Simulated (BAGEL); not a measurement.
# HF/6-31G(d) (density fitting with cc-pvqz-jkfit, spherical functions) run of C6H10 (SMILES CC1CC=CC1)

What is the vertical singlet–triplet gap of C6H10 at HF/6-31G* (density fitting with cc-pvqz-jkfit, spherical functions)? 

The results are computed with BAGEL 1.2.2.

2 further runs of the same task are left out: 2 set aside as unsound or not needed. Runs told in other sessions of the task aren't counted.

### 1 The system as given

C6H10: 16 atoms, total charge 0, spin state singlet. SMILES: `CC1CC=CC1`. The coordinates come from a PBE0-D4/def2-TZVP relaxation. This is one conformer, not always the lowest.

Bond lengths: C1–C2 1.515 Å, C2–C3 1.540 Å, C3–C4 1.500 Å, C4–C5 1.328 Å, C2–C6 1.540 Å, C5–C6 1.500 Å, C1–H7 1.093 Å, C1–H8 1.094 Å, C1–H9 1.093 Å, C2–H10 1.096 Å, C3–H11 1.094 Å, C3–H12 1.099 Å, C4–H13 1.084 Å, C5–H14 1.084 Å, C6–H15 1.099 Å, C6–H16 1.094 Å. Some angles: C1–C2–C3 114.5°, C1–C2–C6 114.5°, C3–C2–C6 104.6°, C2–C3–C4 103.3°, C3–C4–C5 111.7°, C4–C5–C6 111.7°, C2–C6–C5 103.3°, C1–C2–H10 108.7°, C3–C2–H10 107.0°, C6–C2–H10 107.0°.

### 2 The energy at HF/6-31G(d) (density fitting with cc-pvqz-jkfit, spherical functions)

Contents of hf.json:

```json
{ "bagel": [

{
  "title": "molecule",
  "basis": "6-31gs.json",
  "df_basis": "cc-pvqz-jkfit",
  "angstrom": true,
  "geometry": [
    { "atom": "C", "xyz": [   -0.353250,   -0.602090,    1.797590 ] },
    { "atom": "C", "xyz": [    0.222360,    0.136710,    0.606370 ] },
    { "atom": "C", "xyz": [    0.903560,   -0.766630,   -0.438180 ] },
    { "atom": "C", "xyz": [    0.656110,   -0.047370,   -1.730800 ] },
    { "atom": "C", "xyz": [   -0.276270,    0.889700,   -1.600170 ] },
    { "atom": "C", "xyz": [   -0.806460,    0.952040,   -0.198580 ] },
    { "atom": "H", "xyz": [    0.419980,   -1.158550,    2.333980 ] },
    { "atom": "H", "xyz": [   -1.117170,   -1.317470,    1.478020 ] },
    { "atom": "H", "xyz": [   -0.818730,    0.086610,    2.507700 ] },
    { "atom": "H", "xyz": [    0.981470,    0.842240,    0.963270 ] },
    { "atom": "H", "xyz": [    1.965030,   -0.923220,   -0.224410 ] },
    { "atom": "H", "xyz": [    0.442580,   -1.764310,   -0.461850 ] },
    { "atom": "H", "xyz": [    1.153400,   -0.304480,   -2.659100 ] },
    { "atom": "H", "xyz": [   -0.651700,    1.509830,   -2.406160 ] },
    { "atom": "H", "xyz": [   -1.804500,    0.494160,   -0.146990 ] },
    { "atom": "H", "xyz": [   -0.916430,    1.972840,    0.179310 ] }
  ]
},
{ "title": "hf" },
{ "title": "print", "file": "orbitals.molden", "orbitals": true }

]}
```

The basis set 6-31G* is read from a file made from the Basis Set Exchange's data (not shown).

Launch:

```sh
$ BAGEL_NUM_THREADS=1 BAGEL hf.json > hf.out
```

The log of the run:

```text
* using 1 threads per process

  ===============================================================
  ===============================================================

  *** Geometry ***

  { "atom" : "C", "xyz" : [     -0.667546,     -1.137785,      3.396953 ] },
  { "atom" : "C", "xyz" : [      0.420200,      0.258344,      1.145873 ] },
  { "atom" : "C", "xyz" : [      1.707481,     -1.448721,     -0.828040 ] },
  { "atom" : "C", "xyz" : [      1.239868,     -0.089516,     -3.270738 ] },
  { "atom" : "C", "xyz" : [     -0.522075,      1.681289,     -3.023883 ] },
  { "atom" : "C", "xyz" : [     -1.523989,      1.799095,     -0.375262 ] },
  { "atom" : "H", "xyz" : [      0.793647,     -2.189342,      4.410583 ] },
  { "atom" : "H", "xyz" : [     -2.111145,     -2.489657,      2.793053 ] },
  { "atom" : "H", "xyz" : [     -1.547175,      0.163669,      4.738866 ] },
  { "atom" : "H", "xyz" : [      1.854710,      1.591603,      1.820316 ] },
  { "atom" : "H", "xyz" : [      3.713369,     -1.744633,     -0.424073 ] },
  { "atom" : "H", "xyz" : [      0.836355,     -3.334063,     -0.872770 ] },
  { "atom" : "H", "xyz" : [      2.179610,     -0.575384,     -5.024971 ] },
  { "atom" : "H", "xyz" : [     -1.231535,      2.853165,     -4.546983 ] },
  { "atom" : "H", "xyz" : [     -3.410011,      0.933827,     -0.277771 ] },
  { "atom" : "H", "xyz" : [     -1.731802,      3.728127,      0.338847 ] },

  Number of auxiliary basis functions:     1146

  Since a DF basis is specified, we compute 2- and 3-index integrals:
    o Being stored without compression. Storage requirement is 0.099 GB

  Number of basis functions:      104
  Number of electrons      :       46

    * METHOD: MOLECULE                             1.85

  *** RHF ***

  === Nuclear Repulsion ===
   236.0831866342

      * DIIS with orbital gradients will be used.

  === RHF iteration (6-31gs.json) ===
      0       -232.85030216          0.01355294           0.32
      1       -232.99046258          0.00496413           0.31
      2       -233.00883044          0.00171610           0.31
      3       -233.01101585          0.00020502           0.33
      4       -233.01105648          0.00005635           0.33
      5       -233.01105999          0.00000953           0.34
      6       -233.01106010          0.00000224           0.33
      7       -233.01106011          0.00000063           0.32
      8       -233.01106011          0.00000016           0.34
      9       -233.01106011          0.00000005           0.32
     10       -233.01106011          0.00000002           0.35
     11       -233.01106011          0.00000001           0.35
    * SCF iteration converged.

    * Permanent dipole moment:
           (   -0.001657,     0.002541,    -0.030142) a.u.

    * METHOD: HF                                   4.53

    * METHOD: PRINT                                0.02

  ===============================================================
```

Wall time 6.6 s (1 thread of Arm Neoverse V2, shared host); peak memory 0.32 GiB.

### 3 The triplet, same level

Contents of input.json:

```json
{ "bagel" : [

{
  "title" : "molecule",
  "basis" : "6-31gs.json",
  "df_basis" : "cc-pvqz-jkfit",
  "angstrom" : "true",
  "geometry" : [
    { "atom" : "C", "xyz" : [      -0.353250,      -0.602090,       1.797590 ] },
    { "atom" : "C", "xyz" : [       0.222360,       0.136710,       0.606370 ] },
    { "atom" : "C", "xyz" : [       0.903560,      -0.766630,      -0.438180 ] },
    { "atom" : "C", "xyz" : [       0.656110,      -0.047370,      -1.730800 ] },
    { "atom" : "C", "xyz" : [      -0.276270,       0.889700,      -1.600170 ] },
    { "atom" : "C", "xyz" : [      -0.806460,       0.952040,      -0.198580 ] },
    { "atom" : "H", "xyz" : [       0.419980,      -1.158550,       2.333980 ] },
    { "atom" : "H", "xyz" : [      -1.117170,      -1.317470,       1.478020 ] },
    { "atom" : "H", "xyz" : [      -0.818730,       0.086610,       2.507700 ] },
    { "atom" : "H", "xyz" : [       0.981470,       0.842240,       0.963270 ] },
    { "atom" : "H", "xyz" : [       1.965030,      -0.923220,      -0.224410 ] },
    { "atom" : "H", "xyz" : [       0.442580,      -1.764310,      -0.461850 ] },
    { "atom" : "H", "xyz" : [       1.153400,      -0.304480,      -2.659100 ] },
    { "atom" : "H", "xyz" : [      -0.651700,       1.509830,      -2.406160 ] },
    { "atom" : "H", "xyz" : [      -1.804500,       0.494160,      -0.146990 ] },
    { "atom" : "H", "xyz" : [      -0.916430,       1.972840,       0.179310 ] }
  ]
},

{ "title" : "uhf", "nopen" : 2 },

{ "title" : "print", "file" : "orbitals.molden", "orbitals" : "true" }

]}
```

The basis set 6-31G* is read from a file made from the Basis Set Exchange's data (not shown).

Launch:

```sh
$ BAGEL_NUM_THREADS=1 BAGEL input.json > input.out
```

The log of the run:

```text
* using 1 threads per process

  ===============================================================
  ===============================================================

  *** Geometry ***

  { "atom" : "C", "xyz" : [     -0.667546,     -1.137785,      3.396953 ] },
  { "atom" : "C", "xyz" : [      0.420200,      0.258344,      1.145873 ] },
  { "atom" : "C", "xyz" : [      1.707481,     -1.448721,     -0.828040 ] },
  { "atom" : "C", "xyz" : [      1.239868,     -0.089516,     -3.270738 ] },
  { "atom" : "C", "xyz" : [     -0.522075,      1.681289,     -3.023883 ] },
  { "atom" : "C", "xyz" : [     -1.523989,      1.799095,     -0.375262 ] },
  { "atom" : "H", "xyz" : [      0.793647,     -2.189342,      4.410583 ] },
  { "atom" : "H", "xyz" : [     -2.111145,     -2.489657,      2.793053 ] },
  { "atom" : "H", "xyz" : [     -1.547175,      0.163669,      4.738866 ] },
  { "atom" : "H", "xyz" : [      1.854710,      1.591603,      1.820316 ] },
  { "atom" : "H", "xyz" : [      3.713369,     -1.744633,     -0.424073 ] },
  { "atom" : "H", "xyz" : [      0.836355,     -3.334063,     -0.872770 ] },
  { "atom" : "H", "xyz" : [      2.179610,     -0.575384,     -5.024971 ] },
  { "atom" : "H", "xyz" : [     -1.231535,      2.853165,     -4.546983 ] },
  { "atom" : "H", "xyz" : [     -3.410011,      0.933827,     -0.277771 ] },
  { "atom" : "H", "xyz" : [     -1.731802,      3.728127,      0.338847 ] },

  Number of auxiliary basis functions:     1146

  Since a DF basis is specified, we compute 2- and 3-index integrals:
    o Being stored without compression. Storage requirement is 0.099 GB

  Number of basis functions:      104
  Number of electrons      :       46

    * METHOD: MOLECULE                             1.80

  *** Open-shell HF ***

  === Nuclear Repulsion ===
   236.0831866342

      * DIIS with orbital gradients will be used.

  === UHF iteration (6-31gs.json) ===
      0       -232.65718084          0.02757024           0.69
      1       -232.84230204          0.01118872           0.65
      2       -232.87495101          0.00534820           0.64
      3       -232.88180677          0.00142496           0.65
      4       -232.88370169          0.00035869           0.62
      5       -232.88386176          0.00013727           0.61
      6       -232.88389972          0.00002327           0.64
      7       -232.88390600          0.00001023           0.66
      8       -232.88390799          0.00000497           0.60
      9       -232.88390875          0.00000163           0.63
     10       -232.88390885          0.00000060           0.66
     11       -232.88390887          0.00000022           0.63
     12       -232.88390887          0.00000011           0.68
     13       -232.88390887          0.00000006           0.67
     14       -232.88390887          0.00000004           0.66
     15       -232.88390888          0.00000002           0.63
     16       -232.88390888          0.00000001           0.62
    * SCF iteration converged.

    * S^2 (UHF) is 2.0231

    * Permanent dipole moment:
           (   -0.009956,    -0.005529,    -0.031484) a.u.

    * METHOD: UHF                                 11.57

    * METHOD: PRINT                                0.02

  ===============================================================
```

Run time: 14 s. Hardware: 1 thread of Arm Neoverse V2, shared host; peak memory 0.32 GiB.

### 4 What came out

At HF/6-31G* (density fitting with cc-pvqz-jkfit, spherical functions):

| quantity | value |
| --- | --- |
| singlet: total energy | -233.01106 Eh |
| singlet: dipole moment | 0.08 D |
| singlet: HOMO energy | -9.13 eV |
| singlet: LUMO energy | 5.23 eV |
| singlet: HOMO–LUMO gap | 14.36 eV |
| triplet: total energy | -232.88391 Eh |
| triplet: dipole moment | 0.09 D |
| triplet: ⟨S²⟩ | 2.023 |
| vertical energy of the triplet above the singlet | 3.460 eV |

In words: At this shape the triplet lies 3.46 eV (80 kcal/mol) above the singlet.
